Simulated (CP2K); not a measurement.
# C3H5O (SMILES C[C]1CO1) at PM6

Aim: the vertical electron affinity of C3H5O at PM6, from 2 runs. 

The results are computed with CP2K 2026.2.

3 further runs of the same task are left out: 2 that didn't finish, 1 set aside as unsound or not needed.

### Step 1. The structure to begin with

The species is C3H5O (9 atoms), meant as a doublet with charge 0. SMILES: `C[C]1CO1`. Geometry: relaxed at GFN2-xTB.

Bond lengths: C1–C2 1.479 Å, C2–C3 1.449 Å, C2–O4 1.364 Å, C3–O4 1.430 Å, C1–H5 1.089 Å, C1–H6 1.088 Å, C1–H7 1.097 Å, C3–H8 1.083 Å, C3–H9 1.087 Å. Some angles: C1–C2–C3 133.3°, C1–C2–O4 126.0°, C3–C2–O4 61.0°, C2–C3–O4 56.6°, C2–O4–C3 62.4°, C2–C1–H5 109.9°, C2–C1–H6 109.6°, C2–C1–H7 111.1°, C2–C3–H8 119.8°, C2–C3–H9 121.2°.

### Step 2. Energy and forces at PM6

qs.inp reads:

```
&FORCE_EVAL
  METHOD QS
  &DFT
    CHARGE 0
    MULTIPLICITY 2
    UKS T
    &QS
      METHOD PM6
      EPS_DEFAULT 1.0E-10
      &SE
        &COULOMB
          CUTOFF [angstrom] 50
          RC_RANGE [angstrom] 0
        &END COULOMB
        &EXCHANGE
          CUTOFF [angstrom] 50
          RC_RANGE [angstrom] 0
        &END EXCHANGE
      &END SE
    &END QS
    &POISSON
      PERIODIC NONE
      POISSON_SOLVER ANALYTIC
    &END POISSON
    &SCF
      SCF_GUESS ATOMIC
      EPS_SCF 1.0E-06
      MAX_SCF 150
      ADDED_MOS 2
      &DIAGONALIZATION
        ALGORITHM STANDARD
      &END DIAGONALIZATION
      &MIXING
        METHOD DIRECT_P_MIXING
        ALPHA 0.4
      &END MIXING
    &END SCF
    ! extra output
    &PRINT
      &MOMENTS
        PERIODIC F
        REFERENCE COM
        MAX_MOMENT 1
      &END MOMENTS
      &MO ON
        ENERGIES T
        OCCUPATION_NUMBERS T
        NDIGITS 6
        &EACH
          QS_SCF 0
        &END EACH
        ADD_LAST NUMERIC
      &END MO
      &HIRSHFELD OFF
      &END HIRSHFELD
    &END PRINT
  &END DFT
  &SUBSYS
    &CELL
      ABC [angstrom] 18.9 19.5 19.5
      PERIODIC NONE
    &END CELL
    &COORD
      C     -0.637270     0.784460    -0.786210
      C     -0.102640    -0.486470    -0.252070
      C      0.553610    -0.844020     0.989370
      O      1.201570    -0.885560    -0.284830
      H     -0.586420     0.779060    -1.873530
      H     -1.673120     0.903910    -0.475430
      H     -0.059290     1.641390    -0.418650
      H      0.363810    -1.810410     1.439600
      H      0.939740    -0.082350     1.661750
    &END COORD
    &TOPOLOGY
      &CENTER_COORDINATES
      &END CENTER_COORDINATES
    &END TOPOLOGY
  &END SUBSYS
  ! extra output
  &PRINT
    &FORCES ON
    &END FORCES
  &END PRINT
&END FORCE_EVAL

&GLOBAL
  PROJECT_NAME qs
  RUN_TYPE ENERGY_FORCE
  PRINT_LEVEL MEDIUM
&END GLOBAL
```

Started as:

```sh
$ OMP_NUM_THREADS=1 cp2k.psmp -i qs.inp -o qs.out
```

Standard output, shortened:

```text
CP2K| version string:                                       CP2K version 2026.2
[...]
 GLOBAL| Method name                                                        CP2K
[...]
 GLOBAL| Run type                                                   ENERGY_FORCE
[...]
                             - Atoms:                                          9
[...]
                             - Spherical basis functions:                     21
[...]
 Number of electrons:                                                         12
[...]
     1 P_Mix/Diag. 0.40E+00    0.0     0.41421486       -20.4014878041 -2.04E+01
[...]
    20 DIIS/Diag.  0.17E-06    0.0     0.00000030       -26.6168592444 -2.65E-12
  *** SCF run converged in    20 steps ***
  Core-core repulsion energy [eV]:                           1486.97068740882037
  Core Hamiltonian energy [eV]:                             -1179.64388912428035
  Two-electron integral energy [eV]:                        -2063.21674447933310
  Electronic energy [eV]:                                   -2211.25226136394713
  Total energy [eV]:                                         -724.28157395512653
  Atomic reference energy [eV]:                               725.07772593914240
  Heat of formation [kcal/mol]:                                18.35970236349361
[...]
 SE_DIPOLE| Moment [Debye]          1.02565209      -1.48851549      -1.06400482
 SE_DIPOLE| Derivative [a.u.]       0.00000000       0.00000000       0.00000000
 ENERGY| Total FORCE_EVAL ( QS ) energy [hartree]            -26.616859244393858
 FORCES| Atomic forces [hartree/bohr]
 FORCES|   Atom     x               y               z               |f|
 FORCES|      1  2.47600762E-03 -2.07826848E-02  3.81579037E-03   2.12746529E-02
 FORCES|      2 -2.08839544E-02  3.73915928E-02 -1.59671329E-02   4.57079872E-02
 FORCES|      3 -1.42681184E-02 -8.41160314E-03  5.25641259E-02   5.51119007E-02
 FORCES|      4  3.73026848E-02 -1.08856365E-02 -4.27478528E-02   5.77699428E-02
 FORCES|      5 -1.21612734E-03  2.10665629E-03 -6.83113633E-03   7.25130265E-03
 FORCES|      6 -6.47903697E-03  2.68648663E-03 -6.82712531E-05   7.01425630E-03
 FORCES|      7  1.06151589E-03  1.65962559E-03  3.25819306E-04   1.99683032E-03
 FORCES|      8  8.52933630E-04 -3.65736497E-03  4.82528704E-03   6.11450810E-03
 FORCES|      9  1.15409512E-03 -1.07071912E-04  4.08337064E-03   4.24468087E-03
 FORCES| Sum    -1.80411242E-16  3.05311332E-16  1.13450915E-15
 FORCES| Total atomic force                                       1.18864387E-15
[...]
```

Run time: 1.1 s. Hardware: 1 thread of Intel Xeon Platinum 8488C (Sapphire Rapids), shared host; peak memory 0.19 GiB.

### Step 3. The singlet anion

mol.inp reads:

```
&GLOBAL
  PROJECT mol
  RUN_TYPE ENERGY_FORCE
  PRINT_LEVEL MEDIUM
&END GLOBAL

&FORCE_EVAL
  METHOD QUICKSTEP
  &DFT
    CHARGE -1
    MULTIPLICITY 1
    &QS
      METHOD PM6
      EPS_DEFAULT 1.0E-10
      &SE
        &COULOMB
          CUTOFF [angstrom] 50
          RC_RANGE [angstrom] 0
        &END COULOMB
        &EXCHANGE
          CUTOFF [angstrom] 50
          RC_RANGE [angstrom] 0
        &END EXCHANGE
      &END SE
    &END QS
    &POISSON
      PERIODIC NONE
      POISSON_SOLVER ANALYTIC
    &END POISSON
    &SCF
      SCF_GUESS ATOMIC
      EPS_SCF 1.0E-06
      MAX_SCF 100
      ADDED_MOS 8
      &DIAGONALIZATION
        ALGORITHM STANDARD
      &END DIAGONALIZATION
      &MIXING
        METHOD DIRECT_P_MIXING
        ALPHA 0.4
      &END MIXING
    &END SCF
    &PRINT
      &MOMENTS
        PERIODIC F
        REFERENCE COM
        MAX_MOMENT 1
      &END MOMENTS
      &MO ON
        ENERGIES T
        OCCUPATION_NUMBERS T
        NDIGITS 6
        &EACH
          QS_SCF 0
        &END EACH
        ADD_LAST NUMERIC
      &END MO
      &HIRSHFELD OFF
      &END HIRSHFELD
    &END PRINT
  &END DFT
  &SUBSYS
    # box in angstrom
    &CELL
      ABC [angstrom] 18.9 19.5 19.5
      PERIODIC NONE
    &END CELL
    &COORD
      C     -0.637270     0.784460    -0.786210
      C     -0.102640    -0.486470    -0.252070
      C      0.553610    -0.844020     0.989370
      O      1.201570    -0.885560    -0.284830
      H     -0.586420     0.779060    -1.873530
      H     -1.673120     0.903910    -0.475430
      H     -0.059290     1.641390    -0.418650
      H      0.363810    -1.810410     1.439600
      H      0.939740    -0.082350     1.661750
    &END COORD
    &TOPOLOGY
      &CENTER_COORDINATES
      &END CENTER_COORDINATES
    &END TOPOLOGY
  &END SUBSYS
  # extra output
  &PRINT
    &FORCES ON
    &END FORCES
  &END PRINT
&END FORCE_EVAL
```

Started as:

```sh
$ OMP_NUM_THREADS=1 cp2k.psmp -i mol.inp -o mol.out
```

Standard output, shortened:

```text
CP2K| version string:                                       CP2K version 2026.2
[...]
 GLOBAL| Method name                                                        CP2K
[...]
 GLOBAL| Run type                                                   ENERGY_FORCE
[...]
                             - Atoms:                                          9
[...]
                             - Spherical basis functions:                     21
[...]
 Number of electrons:                                                         24
[...]
     1 P_Mix/Diag. 0.40E+00    0.0     0.84292473       -20.5825277030 -2.06E+01
[...]
    19 DIIS/Diag.  0.40E-06    0.0     0.00000093       -26.6194974560 -1.91E-11
  *** SCF run converged in    19 steps ***
  Core-core repulsion energy [eV]:                           1486.97068740882037
  Core Hamiltonian energy [eV]:                             -1212.22517580549015
  Two-electron integral energy [eV]:                        -1998.19774989670123
  Electronic energy [eV]:                                   -2211.32405075384077
  Total energy [eV]:                                         -724.35336334502051
  Atomic reference energy [eV]:                               725.07772593914240
  Heat of formation [kcal/mol]:                                16.70419957285623
[...]
 ENERGY| Total FORCE_EVAL ( QS ) energy [hartree]            -26.619497456046531
 FORCES| Atomic forces [hartree/bohr]
 FORCES|   Atom     x               y               z               |f|
 FORCES|      1  1.24861776E-02  1.44938713E-02  9.24624667E-03   2.12478237E-02
 FORCES|      2 -8.93283630E-02 -7.63277408E-03 -3.28327500E-02   9.54767257E-02
 FORCES|      3 -4.60896153E-03  4.61577158E-03  5.28981484E-02   5.32987990E-02
 FORCES|      4  8.03420043E-02 -1.21371895E-02 -2.76754786E-02   8.58375276E-02
 FORCES|      5 -2.08676923E-04 -1.44832803E-03 -1.75916948E-03   2.28820397E-03
 FORCES|      6 -2.01082231E-03 -8.14414799E-04  4.11127853E-05   2.16987744E-03
 FORCES|      7 -1.96647356E-03  5.46912666E-03 -2.35786398E-03   6.27199228E-03
 FORCES|      8  1.08429074E-03  9.34977352E-04  1.59575453E-03   2.14389869E-03
 FORCES|      9  4.21082478E-03 -3.48104044E-03  8.43999680E-04   5.52820254E-03
 FORCES| Sum    -6.52256027E-16  4.44089210E-16  9.99200722E-16
 FORCES| Total atomic force                                       1.27320667E-15
[...]
```

Wall time 1.1 s (1 thread of Intel Xeon Platinum 8488C (Sapphire Rapids), shared host); peak memory 0.19 GiB.

### Step 4. Outcome

Level: PM6.

| quantity | value |
| --- | --- |
| doublet C3H5O: total energy | -26.61686 Eh |
| doublet C3H5O: dipole moment | 2.10 D |
| doublet C3H5O: HOMO energy (highest over α and β) | -9.24 eV |
| doublet C3H5O: LUMO energy (lowest over α and β) | 0.42 eV |
| doublet C3H5O: heat of formation at this unrelaxed shape | 18.4 kcal/mol |
| doublet C3H5O: largest force on an atom | 2.971 eV/Å |
| singlet anion: total energy | -26.61950 Eh |
| singlet anion: HOMO energy | -0.57 eV |
| singlet anion: LUMO energy | 9.12 eV |
| singlet anion: HOMO–LUMO gap | 9.69 eV |
| singlet anion: heat of formation at this unrelaxed shape | 16.7 kcal/mol |
| singlet anion: largest force on an atom | 4.910 eV/Å |
| vertical electron affinity (to the singlet anion) | 0.072 eV |

In words: At fixed nuclei the extra electron is bound by 0.07 eV (6.9 kJ/mol). The largest force (doublet C3H5O) is 2.97 eV/Å: the shape isn't a stationary point for this species at this level. A minimal valence basis can't be trusted even for the sign of an electron affinity.
